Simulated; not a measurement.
C2H5O (SMILES [CH2-]CO), charge -1, singlet, at the geometry of the source list (a gas-phase anion, which may not be bound at this level); the program with B3LYP5/def2-SVPD.

Input for the program:
Input:
```yaml
crystal:
  periodic: [false, false, false]
  atoms:
    - {symbol: C, position_ang: [1.12145800, -0.48206800, 0.00000000]}
    - {symbol: C, position_ang: [-0.04672300, 0.47777600, 0.00000000]}
    - {symbol: O, position_ang: [-1.23680600, -0.30935500, 0.00000000]}
    - {symbol: H, position_ang: [-1.99334600, 0.29984000, 0.00000000]}
    - {symbol: H, position_ang: [-0.00416600, 1.12582200, 0.88693300]}
    - {symbol: H, position_ang: [-0.00416600, 1.12582200, -0.88693300]}
    - {symbol: H, position_ang: [1.08187600, -1.11892000, 0.88588100]}
    - {symbol: H, position_ang: [1.08187600, -1.11892000, -0.88588100]}
basis:
  gaussian:
    orbitals: def2-SVPD
hamiltonian:
  xc: b3lyp5
total_charge: -1
```

**Question.** What does the program print? Leave out banner, timings and long lists.

**Answer.** 
```
Functional definition: B3LYP5
843 factors; their error is unknown
mean field evaluation 1: about -4191.4080 eV, gradient 3.8e1 eV
mean field evaluation 2: about -4162.2755 eV, gradient 8.2e1 eV
mean field evaluation 4: about -4195.1686 eV, gradient 8.2e0 eV
mean field evaluation 8: about -4195.3601 eV, gradient 8.5e-2 eV
mean field evaluation 16: about -4195.3419 eV, gradient 4.9e-5 eV
mean field -4195.34191442 eV, -154.1759716502 hartree, gradient 4.9e-5 eV, S^2 0.000000; 0 other end points of the search recorded, 0 dependent functions left out
reference -4195.34215589 eV, -154.1759805238 hartree; 13, 13 occupied and 90, 90 virtual orbitals, 843 factors
Total energy: -4195.34215589 eV, -154.1759805238 hartree
```
